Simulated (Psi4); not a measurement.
# AlNH3 (SMILES [NH2][AlH]) at U-wB97X-D/def2-TZVPD (sweep point 8)

What is the vertical ionisation energy of AlNH3 at U-wB97X-D/def2-TZVPD (sweep point 8)? The job is set up through a Python script.

Program for the calculation: Psi4 1.11.

2 further runs of the same task are left out: 2 set aside as unsound or not needed.

**1. The molecule**

AlNH3: 5 atoms, total charge 0, spin state doublet. As SMILES, `[NH2][AlH]`. The coordinates come from a PBE0-D4/def2-TZVP relaxation. This is one conformer, not always the lowest.

Bond lengths: N1–Al2 1.774 Å, N1–H3 1.007 Å, N1–H4 1.009 Å, Al2–H5 1.604 Å. Angles: N1–Al2–H5 115.7°, Al2–N1–H3 125.4°, Al2–N1–H4 124.3°, H3–N1–H4 110.2°.

**2. A single-point energy at U-wB97X-D/def2-TZVPD (sweep point 8)**

Contents of job.py:

```python
import psi4

psi4.set_memory(1600000000)
psi4.set_num_threads(1)
psi4.set_output_file('run.log', False)

m = psi4.geometry("""
0 2
N     -0.22034207    -1.24873102     0.33089104
Al     1.58094488     1.57584262     0.22827892
H      0.28062433    -2.84460474     1.23871547
H     -1.90919030    -1.47927761    -0.52421003
H      0.36244947     3.85768691    -1.35191007
units bohr
symmetry c1
""")

psi4.set_options({
    'reference': 'uks',
    'puream': True,
    'scf_type': 'pk',
    'dft_radial_points': 99,
    'dft_spherical_points': 590,
    'maxiter': 150,
})

E = psi4.energy("wb97x-d/def2-TZVPD")
print(f'wb97x-d/def2-TZVPD energy: {E:.10f} Eh')
for k, v in sorted(psi4.core.scalar_variables().items()):
    print(f'{k:45s} {v:18.10f}')
```

Started as:

```
$ python job.py
```

run.log (excerpt; [...] marks lines left out):

```text
[...]
  Running in c1 symmetry.
[...]
  Nuclear repulsion =   46.235092004163874
[...]
  Multiplicity = 2
[...]
  Nalpha       = 12
  Nbeta        = 11
[...]
    Number of basis functions: 107
[...]
   @UKS iter   1:  -298.71745760189953   -4.68460e-01   7.46068e-03 DIIS/ADIIS
[...]
   @UKS iter   9:  -298.97409473019951   -6.98436e-08   4.25824e-07 DIIS
[...]
   @S^2 Observed:                7.519394267E-01
[...]
    Orbital Energies [Eh]
    ---------------------
    Alpha Occupied:
       1A    -56.164330     2A    -14.406498     3A     -4.238182
       4A     -2.779967     5A     -2.777393     6A     -2.773322
       7A     -0.926191     8A     -0.565233     9A     -0.525285
      10A     -0.419609    11A     -0.349961    12A     -0.265257
    Alpha Virtual:
      13A      0.024524    14A      0.053091    15A      0.071434
      16A      0.101652    17A      0.112893    18A      0.114564
      19A      0.115854    20A      0.139223    21A      0.147322
      22A      0.176309    23A      0.183038    24A      0.223392
      25A      0.227677    26A      0.233248    27A      0.268732
[...]
  @UKS Final Energy:  -298.97409473019951
   => Energetics <=
    Nuclear Repulsion Energy =             46.2350920041638744
    One-Electron Energy =                -505.3614003040169109
    Two-Electron Energy =                 179.1434991998716555
    DFT Exchange-Correlation Energy =     -18.9906738608223158
    Empirical Dispersion Energy =          -0.0006117693958410
    VV10 Nonlocal Energy =                  0.0000000000000000
    Total Energy =                       -298.9740947301995106
[...]
 Multipole Moments:
 ------------------------------------------------------------------------------------
     Multipole            Electronic (a.u.)      Nuclear  (a.u.)        Total (a.u.)
 ------------------------------------------------------------------------------------
 L = 1.  Multiply by 2.5417464519 to convert [e a0] to [Debye]
 Dipole X            :          2.1546410           -2.2703034           -0.1156624
 Dipole Y            :          1.1604927           -1.5586141           -0.3981214
 Dipole Z            :          0.7501857           -0.6584655            0.0917202
 Magnitude           :                                                    0.4246069
[...]
```

On the terminal:

```text
wb97x-d/def2-TZVPD energy: -298.9740947302 Eh
CURRENT ENERGY                                   -298.9740947302
CURRENT REFERENCE ENERGY                         -298.9740947302
DD SOLVATION ENERGY                                 0.0000000000
DFT FUNCTIONAL TOTAL ENERGY                      -298.9734829608
DFT TOTAL ENERGY                                 -298.9740947302
DFT VV10 ENERGY                                     0.0000000000
DFT XC ENERGY                                     -18.9906738608
DISPERSION CORRECTION ENERGY                       -0.0006117694
GRID ELECTRONS ALPHA                               12.0000000275
GRID ELECTRONS BETA                                11.0000000324
GRID ELECTRONS TOTAL                               23.0000000599
NUCLEAR REPULSION ENERGY                           46.2350920042
ONE-ELECTRON ENERGY                              -505.3614003040
PCM POLARIZATION ENERGY                             0.0000000000
PE ENERGY                                           0.0000000000
SCF ITERATION ENERGY                             -298.9740947302
SCF ITERATIONS                                      9.0000000000
SCF TOTAL ENERGY                                 -298.9740947302
TWO-ELECTRON ENERGY                               179.1434991999
WB97X-D DISPERSION CORRECTION ENERGY               -0.0006117694
XC GRID RADIAL POINTS                              99.0000000000
XC GRID SPHERICAL POINTS                          590.0000000000
XC GRID TOTAL POINTS                           281988.0000000000
```

Run time: 18 s. Hardware: 1 thread of Intel Xeon Platinum 8559C (Emerald Rapids), shared host; peak memory 0.73 GiB.

**3. The singlet cation, same level**

Contents of calc.py:

```python
import psi4

psi4.set_memory('1600 MB')
psi4.set_num_threads(1)
psi4.set_output_file('output.dat', False)

m = psi4.geometry("""
1 1
N     -0.22034207    -1.24873102     0.33089104
Al     1.58094488     1.57584262     0.22827892
H      0.28062433    -2.84460474     1.23871547
H     -1.90919030    -1.47927761    -0.52421003
H      0.36244947     3.85768691    -1.35191007
units au
symmetry c1
""")

psi4.set_options({
    'basis': 'def2-TZVPD',
    'puream': True,
    'scf_type': 'pk',
    'dft_radial_points': 99,
    'dft_spherical_points': 590,
})

e = psi4.energy('WB97X-D')
print(f'WB97X-D energy: {e:.10f} Eh')
```

Started as:

```
$ python calc.py
```

output.dat (excerpt; [...] marks lines left out):

```text
[...]
  Running in c1 symmetry.
[...]
  Nuclear repulsion =   46.235092004163874
[...]
  Multiplicity = 1
[...]
  Nalpha       = 11
  Nbeta        = 11
[...]
    Number of basis functions: 107
[...]
   @RKS iter   1:  -298.44669093206124   -1.97693e-01   7.14314e-03 DIIS/ADIIS
[...]
   @RKS iter   8:  -298.68947993641353   -1.38164e-07   6.67476e-07 DIIS
[...]
    Orbital Energies [Eh]
    ---------------------
    Doubly Occupied:
       1A    -56.480453     2A    -14.627572     3A     -4.549318
       4A     -3.089946     5A     -3.089694     6A     -3.081523
       7A     -1.138186     8A     -0.772938     9A     -0.750727
      10A     -0.652715    11A     -0.563388
[...]
  @RKS Final Energy:  -298.68947993641353
   => Energetics <=
    Nuclear Repulsion Energy =             46.2350920041638744
    One-Electron Energy =                -499.3304215883260895
    Two-Electron Energy =                 173.2703129991627975
    DFT Exchange-Correlation Energy =     -18.8638515820183024
    Empirical Dispersion Energy =          -0.0006117693958410
    VV10 Nonlocal Energy =                  0.0000000000000000
    Total Energy =                       -298.6894799364135338
[...]
 Multipole Moments:
 ------------------------------------------------------------------------------------
     Multipole            Electronic (a.u.)      Nuclear  (a.u.)        Total (a.u.)
 ------------------------------------------------------------------------------------
 L = 1.  Multiply by 2.5417464519 to convert [e a0] to [Debye]
 Dipole X            :          3.3155360           -2.2703034            1.0452326
 Dipole Y            :          2.0909104           -1.5586141            0.5322963
 Dipole Z            :          1.0341930           -0.6584655            0.3757275
 Magnitude           :                                                    1.2316744
[...]
```

The script printed:

```text
WB97X-D energy: -298.6894799364 Eh
```

Wall time 12 s (1 thread of Intel Xeon Platinum 8559C (Emerald Rapids), shared host); peak memory 0.73 GiB.

**4. Summary of results**

Level: U-wB97X-D/def2-TZVPD (sweep point 8).

| quantity | value |
| --- | --- |
| doublet AlNH3: total energy | -298.97409 Eh |
| doublet AlNH3: dipole moment | 1.08 D |
| doublet AlNH3: HOMO energy (highest over α and β) | -7.22 eV |
| doublet AlNH3: LUMO energy (lowest over α and β) | -0.90 eV |
| doublet AlNH3: dispersion energy | -1.61 kJ/mol |
| doublet AlNH3: ⟨S²⟩ | 0.752 |
| singlet cation: total energy | -298.68948 Eh |
| singlet cation: HOMO energy | -15.33 eV |
| singlet cation: LUMO energy | -8.02 eV |
| singlet cation: HOMO–LUMO gap | 7.31 eV |
| singlet cation: dispersion energy | -1.61 kJ/mol |
| vertical ionisation energy (to the singlet cation) | 7.745 eV |

What this shows: Removing an electron at fixed nuclei costs 7.74 eV (179 kcal/mol). Only the singlet of the ionised species was computed; a triplet could lie lower.
